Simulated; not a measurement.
# B₂H₂ (singlet): trial inputs and their diagnosis at scale of all distances = 1.525

2 inputs are run for B₂H₂ (singlet) as typed; the log has to tell whether the result can be used and what must change.

Computed with an electronic-structure code, Gaussian basis. Level: the settings change from run to run.

12 further runs of the same task are left out: 1 for a mislabelled method, 11 that didn't finish.

### 1 What is computed

The geometry derives from a PBE0/def2-TZVP stationary point (not a proven minimum). All distances are scaled together.

4 atoms, charge 0, spin multiplicity 1.

Atoms are counted from 1 here; the program's logs count them from 0.

No contacts short enough for the rule that draws bonds.

### 2 Attempt 1

in.yaml

```yaml
crystal:
  periodic: [false, false, false]
  atoms:
    - {symbol: B, position_ang: [0.000000, 0.000000, 1.148174]}
    - {symbol: B, position_ang: [0.000000, 0.000000, -1.539584]}
    - {symbol: H, position_ang: [0.000000, 1.561577, 2.099097]}
    - {symbol: H, position_ang: [0.000000, -1.561577, 2.099097]}
basis:
  gaussian: {orbitals: 6-31G}
hamiltonian: {xc: pbe}
correlation: {active_space: {window: {electrons: 2, orbitals: 2}}}
```

The run is started by

```bash
$ dft run in.yaml --threads 1 --pin off --events-out ev --progress --plain --max-ram 2393MiB
```

Standard output:

```text
Error: invalid value for `correlation.active_space`: it starts from restricted Hartree–Fock orbitals; set hamiltonian.xc: hf without magnetization.spin_polarized
```

Run time: 0.03 s. Hardware: 1 thread of Intel Xeon Platinum 8488C, shared host.

**Diagnosis.** The run was refused. An active space is asked on a functional's orbitals. To mend it, start from Hartree-Fock.

### 3 Attempt 2

in.yaml

```yaml
crystal:
  periodic: [false, false, false]
  atoms:
    - {symbol: B, position_ang: [0.000000, 0.000000, 1.148174]}
    - {symbol: B, position_ang: [0.000000, 0.000000, -1.539584]}
    - {symbol: H, position_ang: [0.000000, 1.561577, 2.099097]}
    - {symbol: H, position_ang: [0.000000, -1.561577, 2.099097]}
basis:
  gaussian: {orbitals: 6-31G, fitting: {mean_field: def2-universal-jkfit}}
correlation: {active_space: {window: {electrons: 2, orbitals: 2}}}
magnetization: {spin_polarized: true, initial_magnetization: 0}
```

The command is unchanged.

Standard output:

```text
Error: invalid value for `correlation.active_space`: it starts from restricted Hartree–Fock orbitals; set hamiltonian.xc: hf without magnetization.spin_polarized
```

Wall time 0.03 s (1 thread of Intel Xeon Platinum 8488C, shared host).

**Diagnosis.** The run was refused. An active space is asked on unrestricted orbitals. Cure: drop spin_polarized: true.

### 4 Summary

```csv
attempt,level,ended,cause,time
1,"CASSCF(2,2)/6-31G",refused,an active space is asked on a functional's orbitals,0.03 s
2,"CASSCF(2,2)/6-31G",refused,an active space is asked on unrestricted orbitals,0.03 s
```

2 refused.
